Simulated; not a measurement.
The input, for the program:

```yaml
crystal:
  periodic: [false, false, false]
  atoms:
    - {symbol: B, position_ang: [0.100122, -1.344130, 0.896812]}
    - {symbol: P, position_ang: [-0.064752, 0.385832, 1.435445]}
    - {symbol: Ga, position_ang: [0.011868, 0.033786, -0.744278]}
    - {symbol: H, position_ang: [0.094977, 0.223299, -2.245456]}
basis:
  gaussian: {orbitals: STO-3G}
magnetization: {spin_polarized: true, initial_magnetization: 2}
hamiltonian: {xc: hf}
output: {orbitals: {seedname: orbitals}}
```

```sh
$ dft run in.yaml --threads 1 --pin off --events-out ev --progress --plain --max-ram 2393MiB
```

Q: Roughly how long does this take on 1 thread of Arm Neoverse V1, shared host, and how much host memory?

A: 3.8 s wall and 0.08 GiB.

```
357 factors; integrals over basis functions are off by at most 1.0e-4 eV
mean field evaluation 1: about -61567.1651 eV, gradient 9.7e0 eV
mean field evaluation 2: about -61567.1893 eV, gradient 9.7e0 eV
mean field evaluation 4: about -61568.7531 eV, gradient 3.4e0 eV
mean field evaluation 8: about -61569.1475 eV, gradient 9.1e-1 eV
mean field evaluation 16: about -61572.2523 eV, gradient 6.6e-2 eV
mean field evaluation 32: about -61572.2299 eV, gradient 4.1e-2 eV
mean field evaluation 64: about -61572.2019 eV, gradient 9.6e-2 eV
mean field evaluation 96: about -61572.1460 eV, gradient 2.2e-1 eV
mean field evaluation 128: about -61570.5552 eV, gradient 6.5e0 eV
mean field evaluation 160: about -61570.6212 eV, gradient 1.7e0 eV
mean field evaluation 192: about -61571.5834 eV, gradient 2.2e0 eV
mean field evaluation 224: about -61566.4905 eV, gradient 1.0e1 eV
mean field evaluation 256: about -61572.1423 eV, gradient 1.4e-2 eV
mean field evaluation 288: about -61569.1830 eV, gradient 1.0e-3 eV
mean field evaluation 320: about -61568.2508 eV, gradient 1.1e1 eV
mean field evaluation 352: about -61572.0530 eV, gradient 4.5e-1 eV
mean field -61572.24848288 eV, -2262.7383965770 hartree, gradient 4.3e-6 eV, S^2 2.422247; 7 other end points of the search recorded, 0 dependent functions left out
reference -61572.24848288 eV, -2262.7383965770 hartree; 27, 25 occupied and 6, 8 virtual orbitals, 357 factors
Total energy: -61572.24848288 eV, -2262.7383965770 hartree
```
